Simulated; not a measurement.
Input for the program: U-CCSD(T)/6-31G on C2, a point of a bond scan (R = 3.367 Å).

Input:
```yaml
crystal:
  periodic: [false, false, false]
  atoms:
    - {symbol: C, position_ang: [-0.00000000, -0.00000000, -0.62354277]}
    - {symbol: C, position_ang: [0.00000000, 0.00000000, 2.74358819]}
basis:
  gaussian:
    orbitals: 6-31G
correlation: {method: ccsd_t, electrons: outside_noble_gas}
scf: {omitted_lower_state_checks: [cluster_reference]}
magnetization: {spin_polarized: true, initial_magnetization: 0}
```

The log:

```
WARN dft: RAYON_NUM_THREADS=1 ignored (pool sized by the plan → 1); use --threads N
Functional definition: HF
these checks for a lower state are left out or cut short: cluster_reference
integrals: 0.00 GiB planned
254 factors; integrals over basis functions are off by at most 1.9e-4 eV
mean field: 0.04 GiB planned
mean field evaluation 1: about -2040.3029 eV, gradient 2.9e0 eV
mean field evaluation 2: about -2040.3021 eV, gradient 2.9e0 eV
mean field evaluation 4: about -2040.4001 eV, gradient 2.3e-1 eV
mean field evaluation 8: about -2040.4007 eV, gradient 4.0e-3 eV
mean field evaluation 16: about -2040.4007 eV, gradient 9.5e-7 eV
mean field evaluation 32: about -2050.5490 eV, gradient 5.1e-3 eV
mean field evaluation 64: about -2043.4129 eV, gradient 5.8e0 eV
mean field evaluation 96: about -2040.4013 eV, gradient 6.5e-2 eV
mean field evaluation 128: about -2045.6036 eV, gradient 4.7e-2 eV
mean field evaluation 160: about -2048.8648 eV, gradient 2.3e-1 eV
mean field evaluation 192: about -2048.8847 eV, gradient 2.6e-2 eV
mean field evaluation 224: about -2048.8848 eV, gradient 1.1e-2 eV
mean field evaluation 256: about -2050.5525 eV, gradient 3.4e-2 eV
mean field evaluation 288: about -2050.5413 eV, gradient 1.1e0 eV
mean field evaluation 320: about -2050.5285 eV, gradient 8.9e-7 eV
mean field evaluation 352: about -2050.5525 eV, gradient 9.3e-4 eV
mean field evaluation 384: about -2043.9897 eV, gradient 2.1e-1 eV
mean field evaluation 416: about -2040.4108 eV, gradient 2.5e-1 eV
mean field -2050.55249147 eV, -75.3564141471 hartree, gradient 1.3e-9 eV, S^2 2.004029; 29 other end points of the search recorded, 0 dependent functions left out
2 core orbitals not correlated
reference -2050.55249147 eV, -75.3564141471 hartree; 4, 4 occupied and 12, 12 virtual orbitals, 254 factors
second order -1.28494304 eV of doubles, -0.00000000 eV of singles
coupled cluster: 0.05 GiB planned
cycle   1  -1.71821745 eV  change   -4.3e-1 eV  update   5.9e-2
cycle   2  -2.01807901 eV  change   -3.0e-1 eV  update   2.8e-2
cycle   3  -2.02722097 eV  change   -9.1e-3 eV  update   4.3e-3
cycle   4  -2.02849981 eV  change   -1.3e-3 eV  update   1.0e-3
cycle   5  -2.02880836 eV  change   -3.1e-4 eV  update   7.4e-4
cycle   6  -2.02831062 eV  change    5.0e-4 eV  update   5.6e-4
cycle   7  -2.02852320 eV  change   -2.1e-4 eV  update   4.4e-4
cycle   8  -2.02884383 eV  change   -3.2e-4 eV  update   3.4e-4
cycle   9  -2.02856937 eV  change    2.7e-4 eV  update   2.3e-4
cycle  10  -2.02867924 eV  change   -1.1e-4 eV  update   1.6e-4
cycle  11  -2.02866863 eV  change    1.1e-5 eV  update   1.3e-4
cycle  12  -2.02877635 eV  change   -1.1e-4 eV  update   1.1e-4
cycle  13  -2.02871157 eV  change    6.5e-5 eV  update   8.6e-5
cycle  14  -2.02867893 eV  change    3.3e-5 eV  update   6.7e-5
cycle  15  -2.02867940 eV  change   -4.7e-7 eV  update   6.0e-5
cycle  16  -2.02870653 eV  change   -2.7e-5 eV  update   5.5e-5
cycle  17  -2.02874241 eV  change   -3.6e-5 eV  update   5.1e-5
cycle  18  -2.02873450 eV  change    7.9e-6 eV  update   4.5e-5
cycle  19  -2.02869586 eV  change    3.9e-5 eV  update   3.9e-5
cycle  20  -2.02868993 eV  change    5.9e-6 eV  update   3.2e-5
cycle  21  -2.02871630 eV  change   -2.6e-5 eV  update   2.4e-5
cycle  22  -2.02873314 eV  change   -1.7e-5 eV  update   1.8e-5
cycle  23  -2.02872320 eV  change    9.9e-6 eV  update   1.4e-5
cycle  24  -2.02871364 eV  change    9.6e-6 eV  update   1.1e-5
cycle  25  -2.02871145 eV  change    2.2e-6 eV  update   9.2e-6
coupled cluster: 0.05 GiB planned
perturbative correction -0.01954196 eV, -0.0007181537 hartree
WARN: the results are in doubt because among natural orbitals the method converges to other amplitudes
Total energy: -2052.60074488 eV, -75.4316860714 hartree
In doubt: among natural orbitals the method converges to other amplitudes
Checks for a lower state left out: cluster_reference
```

Self-consistency was reached. Its determinant has ⟨S²⟩ = 2.00, a mixture of spin states.

Warnings raised: other amplitudes.

Cost: very roughly 2.2 core-seconds.
